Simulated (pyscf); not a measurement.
**Addition across a multiple bond or ene-type step: S=Ge: [singlet] + HCl -> HS–Ge:–Cl [singlet]**

Gas phase, singlet surface, charge 0. Bonds broken: Cl3–H4. Bonds formed: Ge1–Cl3, S2–H4. PySCF, gas phase, ωB97X-D3(BJ)/def2-SVP geometries. MP2 and CC: frozen core, UHF for open shells. ΔMP2 is the change of the MP2 total energy from the triple- to the quadruple-zeta basis.

Transition state (Å):

```xyz
4

Ge     0.1608    -0.4442     0.5458
S     -1.5696     0.5924     1.0851
Cl    -1.3956    -1.4359    -1.2726
H     -1.9225    -0.4480    -0.3034
```

One imaginary mode, 958i cm⁻¹; descent along it reached the two sides named, in the forms told below.

```csv
bond,change,reactant side (Å),saddle,product side
Cl3–H4,breaks,1.291,1.481,2.8
Ge1–Cl3,forms,3.2,2.591,2.197
S2–H4,forms,2.7,1.771,1.348
```

Electronic energies relative to the separated reactants (kJ/mol):

```csv
level,barrier,reaction energy,reverse barrier
ωB97X-D3(BJ)/def2-TZVP,10.0,-130.5,140.5
PBE/def2-TZVP,-4.4,-110.6,106.2
r²SCAN/def2-TZVP,3.1,-115.6,118.6
B3LYP-D3(BJ)/def2-TZVP,12.5,-112.0,124.5
PBE0-D3(BJ)/def2-TZVP,1.3,-120.5,121.8
M06-2X/def2-TZVP,16.0,-118.4,134.4
ωB97M-D3(BJ)/def2-TZVP,23.4,-109.0,132.4
HF/def2-TZVP,82.6,-98.0,180.6
MP2/def2-QZVPP,23.6,-94.9,118.6
CCSD/def2-TZVPP,46.7,-94.9,141.6
CCSD(T)/def2-TZVPP,37.8,-91.4,129.3
CCSD(T)/def2-TZVPP + ΔMP2(QZVPP),34.2,-93.1,127.3
```

With CCSD(T)/def2-TZVPP + ΔMP2(QZVPP) energies and thermal terms (ideal gas, 1 atm, RRHO with modes under 100 cm⁻¹ raised to 100, one conformer, R ln 2 for rigid chiral ones), in kJ/mol:

```csv
T (K),ΔH‡,ΔG‡,ΔH,ΔG
298,25.8,62.4,-89.6,-55.1
600,25.4,99.9,-88.4,-20.5
900,26.3,137.0,-86.3,+13.0
1200,27.4,173.8,-83.9,+45.8
```

On the reactant side the descent ends in a complex, 19.4 kJ/mol under the separated species and 29.3 kJ/mol under the saddle at ωB97X-D3(BJ)/def2-TZVP. At PBE the saddle lies under the separated reactants, which points to a path from their complex (located at ωB97X-D3(BJ) alone). One saddle was located; it need not be the lowest between these sides. The CCSD(T) − MP2 part came from the unnamed code, without density fitting, on the same reference. The frozen core leaves the outer d or s,p core shells of the metals and heavy elements correlated in the MP2 and CC values, and def2-TZVPP describes them poorly, which can shift differences by a few kcal/mol. Elements up to Kr have no core potential and no relativistic terms here.
